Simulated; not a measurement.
Species: C₆H₁₁ (charge 0, doublet). It need not be the lowest isomer of its formula. 
Structure (B3LYP-D3(BJ)/def2-TZVP minimum search):
SMILES: C[CH]/C=C\CC
```xyz
17

C      2.8104    -0.0403    -0.5885
C      1.3827    -0.2140    -0.1991
C      0.6158     0.7770     0.3801
C     -0.7103     0.6857     0.7704
C     -1.5803    -0.5181     0.6081
C     -2.4109    -0.4755    -0.6855
H      3.4588    -0.7527    -0.0659
H      2.9601    -0.2203    -1.6590
H      3.1673     0.9660    -0.3635
H      0.9390    -1.1851    -0.3898
H      1.1043     1.7348     0.5445
H     -1.1771     1.5745     1.1803
H     -2.2612    -0.5898     1.4615
H     -0.9779    -1.4293     0.6166
H     -3.0484     0.4103    -0.7110
H     -1.7587    -0.4409    -1.5594
H     -3.0514    -1.3563    -0.7681
```
Charge 0, spin multiplicity 2.
Markedly spin-contaminated UHF reference, which strains HF, MP2 and, less, CCSD(T): C[CH]/C=C\CC.

Wanted: enthalpy of formation at 298 K (from the atomisation energy, B3LYP-D3(BJ)/def2-TZVP harmonic zero-point and thermal terms from the program, and the atoms' enthalpies of formation in the G2/97 table; no spin-orbit terms, and no core term in the frozen-core levels), in kcal/mol. Valence correlation only, unless marked. UHF or UKS for open shells. Spin-orbit coupling is left out. Non-relativistic. The coupled-cluster limit lacks core correlation, which all-electron functionals hold. CBS(X,Y): correlation extrapolated as X^-3; Hartree-Fock from the larger set. [CCSD(T)-MP2]/basis is that difference in the basis named.

| level | program | enthalpy of formation at 298 K (kcal/mol) |
|---|---|---|
| HF/6-31G* | unnamed code | 413.8 |
| HF/cc-pVQZ | unnamed code | 411.8 |
| BLYP-D3(BJ)/def2-TZVPD | unnamed code + dftd3 | 25.1 |
| BLYP/def2-TZVPD | unnamed code | 41.7 |
| B3LYP-D4/def2-TZVPD | unnamed code + dftd4 | 17.5 |
| PBE0/def2-SVP | unnamed code | -6.1 |
| PBE0-D4/def2-TZVP | unnamed code + dftd4 | 5.1 |
| BHLYP-D4/def2-TZVPD | unnamed code + dftd4 | 54.9 |
| BHLYP/def2-TZVPD | unnamed code | 63.1 |
| r2SCAN0-D4/def2-TZVPD | unnamed code + dftd4 | 28.1 |
| HSE06-D3(BJ)/def2-TZVPD | unnamed code + dftd3 | 4.5 |
| LC-wPBE-D4/def2-TZVPD | unnamed code + dftd4 | 13.4 |
| wB97M-V/def2-TZVPD | unnamed code | 20.6 |
| B2GP-PLYP-D3(BJ)/def2-TZVPD | unnamed code + dftd3 | 40.3 |
| MP2/cc-pVTZ | unnamed code | 49.4 |
| RI-MP2/CBS(cc-pVTZ,cc-pVQZ) | unnamed code | 14.2 |
| SCS-MP2/cc-pVTZ | unnamed code | 56.0 |
| CCSD/cc-pVDZ | unnamed code | 147.8 |
| CCSD(T)/cc-pVTZ | unnamed code | 59.7 |
| CCSD(T)/cc-pwCVTZ | unnamed code | 58.6 |
| RI-MP2/CBS(cc-pVTZ,cc-pVQZ)+[CCSD(T)-MP2]/cc-pVTZ | unnamed code | 24.6 |
